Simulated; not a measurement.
Ga₂S₃ (Cc, No. 9): properties by level of theory

```
level (code)           cohesive energy (eV/atom)  band gap (eV)
---------------------  -------------------------  -------------
LDA                                4.39           1.77
PBEsol                             3.93           1.76
r²SCAN+rVV10                       3.87           2.34
```

Computed values are for a static lattice. Levels without +SOC have no spin–orbit coupling; where heavier elements are present it shifts gaps, mostly down, and can invert bands.  Each level is taken at its own relaxed cell. Cutoffs differ between the levels. The program's density-functional and Hartree–Fock values are scalar-relativistic unless marked +SOC, with PAW data made under PBE.

The program's density-functional and Hartree–Fock values are scalar-relativistic unless marked +SOC, with PAW data made under PBE.

Unless a cell is named, each level is at its own relaxed cell (LDA 20.44, PBEsol 21.34, r²SCAN+rVV10 21.44 Å³/atom).

Free atoms are spin-polarised, in the lowest state found; at levels without +SOC their spin–orbit coupling is left out.

Static lattice: no zero-point or thermal effects.

The program is an electronic-structure code.
